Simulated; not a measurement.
Tetragonal perovskite KNbO₃ (high-temperature phase) was calculated with dielectric-dependent PBEsol hybrid (PAW).

Input:

Input:
```yaml
crystal:
  lattice:
    - [3.9696398851, 0.0, 0.0]
    - [0.0, 3.9696398851, 0.0]
    - [0.0, 0.0, 4.0671546302]
  atoms:
    - { symbol: K, position: [0.5, 0.5, 0.4994269082] }
    - { symbol: Nb, position: [0.0, 0.0, 0.0143731264] }
    - { symbol: O, position: [0.5, 0.0, 0.9747508371] }
    - { symbol: O, position: [0.0, 0.5, 0.9747508371] }
    - { symbol: O, position: [0.0, 0.0, 0.4714982913] }
  host: atoms
basis:
  ecutwfc: 460
  ecutrho_ratio: 4
  xc_grid: 2
kpoints:
  mp_grid: { grid: [6, 6, 6] }
hamiltonian:
  xc:
    exchange: pbesol
    correlation: pbesol
    exx: { coeff: inverse_dielectric }
  dispersion: none
  pseudopotentials: { paw: { folder: ./paw }, kind: paw }
scf:
  occupations: { method: fermi_dirac, width: 0.01 }
  convergence: { dr2_threshold: 0.0000000005 }
output:
  forces: true
  stress: true
  eigenvalues: true
```

Question: How many irreducible k-points, plane waves at Γ does the program set up, and what pressure does the run end with?

Answer: 40 irreducible k-points, 1391 plane waves at Γ; P = -3.36 GPa, so the cell is stretched on average and its volume would shrink at this level.

The run printed, among other lines:

```
WARN output.stress: scf.exx.energy_threshold = 1e-6 eV is looser than the 5e-8 eV advised for a stress under a hybrid functional (1e-8 eV for each atom of the …
Crystal: 5 atoms, lattice volume = 64.090 Å³
Basis set: ecut = 460 eV, 1391 PW (Γ), exchange–correlation on 60×60×60 points (8 copies of the dense FFT grid, shifted against one another)
Bands: 25, of which v1, the nominal top of the filled ones, is band 20 counted from 1 (19 counted from 0)
Symmetry: 8 space group operations
Space group: P4mm (ITA 99), of the structure as read, at distance tolerance 4.0e-5 Å
k-points: 40 of 216 (time reversal used)
Initial density: superposition of atomic densities (chi_scale 0.1, normalization cell, long waves kept (reshape's long-wave potential 0.00 eV rms))
SCF iter   1: F=—  HF=-7700.558308 eV  |F-HF|=—  |Δ(HF+E_count)|=         —  Δρ=7.03e-2  dr2=4.39e0
SCF iter   2: F=—  HF=-7699.415768 eV  |F-HF|=—  |Δ(HF+E_count)|=    1.14e0  Δρ=2.96e-2  dr2=5.33e-1
  ...
Crystal: 5 atoms, lattice volume = 64.090 Å³
Initial density: handed on by an earlier stage of this run
Functional: x = 0.8258399567903425 pbesol(κ = 0.804, μ = 0.12345679012345678) + 0.17416004320965747 exact, c = pbesol(β = 0.046)
Crystal: 5 atoms, lattice volume = 64.090 Å³
SCF iter   5: F=—  HF=-7720.759592 eV  |F-HF|=—  |Δ(HF+E_count)|=   4.02e-9  Δρ=1.37e-6  dr2=1.11e-9
SCF iter   6: F=-7720.759592 eV  HF=-7720.759592 eV  |F-HF|=3.64e-12  |Δ(HF+E_count)|=  2.78e-10  Δρ=8.12e-8  dr2=1.65e-11
SCF 3 converged in 6 iterations: F = -7720.759592 eV  dr2 = 1.65e-11
Free energy (F): -7720.759592 eV
Internal energy: -7720.759592 eV  (E = F + TS)
E sigma→0 (E₀):  -7720.759592 eV
Fermi energy:    8.810903 eV
--- Forces (eV/Å), atoms counted from 1 ---
  atom   1  K      0.00000000     0.00000000     0.00416221
  atom   2  Nb     0.00000000     0.00000000     0.25822041
  atom   3  O      0.00000000     0.00000000     0.04530032
  atom   4  O     -0.00000000     0.00000000     0.04530032
  atom   5  O      0.00000000     0.00000000    -0.35293763
--- Stress (GPa, compression-positive) ---
       -3.276830       0.000000      -0.000000
        0.000000      -3.276830       0.000000
       -0.000000       0.000000      -3.540591
  P = ⅓ Tr σ = -3.3648 GPa (-33.648 kbar)
```

The PAW data were made under PBE.

Note: held by symmetry at 0 K, a high-temperature phase can be a saddle point. Note: cell and atoms aren't relaxed at this level (largest force component 0.35 eV/Å, pressure -3.4 GPa).

The program is a quantum-chemistry and plane-wave code.
